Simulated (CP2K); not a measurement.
**BHOF (SMILES [O]BF) at AM1**

Aim: the vertical ionisation energy of BHOF at AM1, from 2 runs. 

The calculation is run with CP2K 2026.2.

3 further runs of the same task are left out: 1 that didn't finish, 2 set aside as unsound or not needed.

### Step 1. The molecule

The species is BHOF (4 atoms), meant as a doublet with charge 0. SMILES: `[O]BF`. Geometry: relaxed at GFN2-xTB.

Bond lengths: O1–B2 1.245 Å, B2–F3 1.330 Å, B2–H4 1.235 Å. Angles: O1–B2–F3 137.8°, O1–B2–H4 112.3°, F3–B2–H4 110.0°.

### Step 2. The energy at AM1

qs.inp

```
&GLOBAL
   PROJECT qs
   RUN_TYPE ENERGY
   PRINT_LEVEL MEDIUM
&END GLOBAL

&FORCE_EVAL
   METHOD QUICKSTEP
   &DFT
      MULTIPLICITY 2
      UKS T
      &QS
         METHOD AM1
         EPS_DEFAULT 1.0E-10
         &SE
            &COULOMB
               CUTOFF [angstrom] 50
               RC_RANGE [angstrom] 0
            &END COULOMB
            &EXCHANGE
               CUTOFF [angstrom] 50
               RC_RANGE [angstrom] 0
            &END EXCHANGE
         &END SE
      &END QS
      &POISSON
         PERIODIC NONE
         POISSON_SOLVER ANALYTIC
      &END POISSON
      &SCF
         SCF_GUESS ATOMIC
         EPS_SCF 1.0E-07
         MAX_SCF 80
         ADDED_MOS 4
         &DIAGONALIZATION
            ALGORITHM STANDARD
         &END DIAGONALIZATION
         &MIXING
            METHOD DIRECT_P_MIXING
            ALPHA 0.4
         &END MIXING
      &END SCF
      &PRINT
         &MOMENTS
            PERIODIC F
            REFERENCE COM
            MAX_MOMENT 1
         &END MOMENTS
         &MO ON
            ENERGIES T
            OCCUPATION_NUMBERS T
            NDIGITS 6
            &EACH
               QS_SCF 0
            &END EACH
            ADD_LAST NUMERIC
         &END MO
         &HIRSHFELD OFF
         &END HIRSHFELD
      &END PRINT
   &END DFT
   &SUBSYS
      &CELL
         ABC 12.4 11.3 11.2
         PERIODIC NONE
      &END CELL
      &COORD
         O      1.191710     0.322860    -0.402670
         B      0.026890     0.054200    -0.053890
         F     -1.206310     0.457950    -0.346130
         H     -0.012290    -0.835010     0.802690
      &END COORD
      &TOPOLOGY
         &CENTER_COORDINATES
         &END CENTER_COORDINATES
      &END TOPOLOGY
   &END SUBSYS
&END FORCE_EVAL
```

Command:

```console
OMP_NUM_THREADS=1 cp2k.psmp -i qs.inp > qs.out 2>&1
```

Standard output, cut to the lines that bear on the results:

```text
CP2K| version string:                                       CP2K version 2026.2
[...]
 GLOBAL| Method name                                                        CP2K
[...]
 GLOBAL| Run type                                                         ENERGY
[...]
                             - Atoms:                                          4
[...]
                             - Spherical basis functions:                     13
[...]
 Number of electrons:                                                          9
[...]
     1 P_Mix/Diag. 0.40E+00    0.0     0.40405308       -29.1941630328 -2.92E+01
[...]
    26 DIIS/Diag.  0.44E-07    0.0     0.00000009       -32.7027378889 -4.26E-14
  *** SCF run converged in    26 steps ***
  Core-core repulsion energy [eV]:                            693.45279056266099
  Core Hamiltonian energy [eV]:                             -1465.72361319472407
  Two-electron integral energy [eV]:                         -235.23186244874270
  Electronic energy [eV]:                                   -1583.33954441909532
  Total energy [eV]:                                         -889.88675385643444
  Atomic reference energy [eV]:                               885.04953020307653
  Heat of formation [kcal/mol]:                              -111.54903626986059
[...]
 SE_DIPOLE| Moment [Debye]          0.37112661       0.75569350      -0.75508788
 SE_DIPOLE| Derivative [a.u.]       0.00000000       0.00000000       0.00000000
 ENERGY| Total FORCE_EVAL ( QS ) energy [hartree]            -32.702737888945165
[...]
```

Wall time 0.46 s (1 thread of Arm Neoverse N1, shared host); peak memory 0.14 GiB.

### Step 3. The singlet cation

gas.inp

```
&GLOBAL
    PROJECT_NAME gas
    RUN_TYPE ENERGY
    PRINT_LEVEL MEDIUM
&END GLOBAL

&FORCE_EVAL
    METHOD QUICKSTEP
    &DFT
        CHARGE 1
        &QS
            METHOD AM1
            EPS_DEFAULT 1.0E-10
            &SE
                &COULOMB
                    CUTOFF [angstrom] 50
                    RC_RANGE [angstrom] 0
                &END COULOMB
                &EXCHANGE
                    CUTOFF [angstrom] 50
                    RC_RANGE [angstrom] 0
                &END EXCHANGE
            &END SE
        &END QS
        # isolated system
        &POISSON
            PERIODIC NONE
            POISSON_SOLVER ANALYTIC
        &END POISSON
        # SCF settings
        &SCF
            SCF_GUESS ATOMIC
            EPS_SCF 1.0E-07
            MAX_SCF 50
            &OT
                MINIMIZER DIIS
                PRECONDITIONER FULL_ALL
            &END OT
            &OUTER_SCF
                EPS_SCF 1.0E-07
                MAX_SCF 5
            &END OUTER_SCF
        &END SCF
        # extra output
        &PRINT
            &MOMENTS
                PERIODIC F
                REFERENCE COM
                MAX_MOMENT 1
            &END MOMENTS
            &MO_CUBES
                NLUMO 5
                NHOMO -1
                WRITE_CUBE F
            &END MO_CUBES
            &HIRSHFELD OFF
            &END HIRSHFELD
        &END PRINT
    &END DFT
    # atoms, cell and kinds
    &SUBSYS
        &CELL
            ABC 12.4 11.3 11.2
            PERIODIC NONE
        &END CELL
        &COORD
            O      1.191710     0.322860    -0.402670
            B      0.026890     0.054200    -0.053890
            F     -1.206310     0.457950    -0.346130
            H     -0.012290    -0.835010     0.802690
        &END COORD
        &TOPOLOGY
            &CENTER_COORDINATES
            &END CENTER_COORDINATES
        &END TOPOLOGY
    &END SUBSYS
&END FORCE_EVAL
```

Command:

```console
OMP_NUM_THREADS=1 cp2k.psmp -i gas.inp > gas.out 2>&1
```

Standard output, cut to the lines that bear on the results:

```text
CP2K| version string:                                       CP2K version 2026.2
[...]
 GLOBAL| Method name                                                        CP2K
[...]
 GLOBAL| Run type                                                         ENERGY
[...]
                             - Atoms:                                          4
[...]
                             - Spherical basis functions:                     13
[...]
 Number of electrons:                                                         16
[...]
     1 OT DIIS     0.15E+00    0.0     0.49284778       -29.6209666109 -2.96E+01
[...]
    32 OT DIIS     0.15E+00    0.0     0.00000008       -32.2636022775 -3.13E-13
  *** SCF run converged in    32 steps ***
  Core-core repulsion energy [eV]:                            693.45279056266099
  Core Hamiltonian energy [eV]:                             -1416.08529953638913
  Two-electron integral energy [eV]:                         -310.60951438928799
  Electronic energy [eV]:                                   -1571.39005673103316
  Total energy [eV]:                                         -877.93726616837205
  Atomic reference energy [eV]:                               885.04953020307653
  Heat of formation [kcal/mol]:                               164.01271796009482
[...]
 SE_DIPOLE| Moment [Debye]         -0.61185045       2.99766729      -2.83146153
 SE_DIPOLE| Derivative [a.u.]       0.00000000       0.00000000       0.00000000
 *** WARNING in qs_scf_post_se.F:140 :: Printing of MO cube files not ***
 *** implemented for Semi-Empirical method.                           ***
 ENERGY| Total FORCE_EVAL ( QS ) energy [hartree]            -32.263602277502045
[...]
```

Run time: 0.72 s. Hardware: 1 thread of Arm Neoverse N1, shared host; peak memory 0.14 GiB.

### Step 4. Summary of results

Level: AM1.

```
                                          quantity            value
                        doublet BHOF: total energy     -32.70274 Eh
                       doublet BHOF: dipole moment           1.13 D
  doublet BHOF: HOMO energy (highest over α and β)        -12.00 eV
   doublet BHOF: LUMO energy (lowest over α and β)         -2.06 eV
                   doublet BHOF: heat of formation  -111.5 kcal/mol
                      singlet cation: total energy     -32.26360 Eh
                 singlet cation: heat of formation   164.0 kcal/mol
vertical ionisation energy (to the singlet cation)        11.949 eV
```

In words: Removing an electron at fixed nuclei costs 11.95 eV (276 kcal/mol). Only the singlet of the ionised species was computed; a triplet could lie lower.
